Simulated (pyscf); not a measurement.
Optimised with ωB97X-D3(BJ)/def2-SVP in PySCF. Correlated levels are frozen-core, on RHF or UHF. ΔMP2 is the change of the MP2 total energy from the triple- to the quadruple-zeta basis.

Task: PBE/def2-TZVP puts the barrier of H₂C=CH–SH (SMILES C=CS) -> H₂S (SMILES S) + HC≡CH (SMILES C#C) (elimination; singlet surface; C–S, C–H broken, H–S formed) at 83.2 kcal/mol and the reaction energy at +41.0 kcal/mol, from the reactant's lowest minimum found. What do B3LYP-D3(BJ)/def2-TZVP, M06-2X/def2-TZVP, CCSD(T)/def2-TZVPP + ΔMP2(QZVPP) give on the same structures?

Result: B3LYP-D3(BJ): ΔE‡ = 88.2 kcal/mol, ΔE = +38.4 kcal/mol; M06-2X: ΔE‡ = 93.4 kcal/mol, ΔE = +37.3 kcal/mol; CCSD(T): ΔE‡ = 89.7 kcal/mol, ΔE = +34.9 kcal/mol. PBE's barrier lies under all of them, by 5.0 to 10.2 kcal/mol. Its reaction energy lies over all of them, by 2.6 to 6.1 kcal/mol. Low barriers are usual for a GGA, whose delocalisation error favours stretched bonds. This is the saddle that the search found; another between the same sides may lie lower. The CCSD(T) − MP2 part came from the unnamed code, without density fitting, on the same reference.
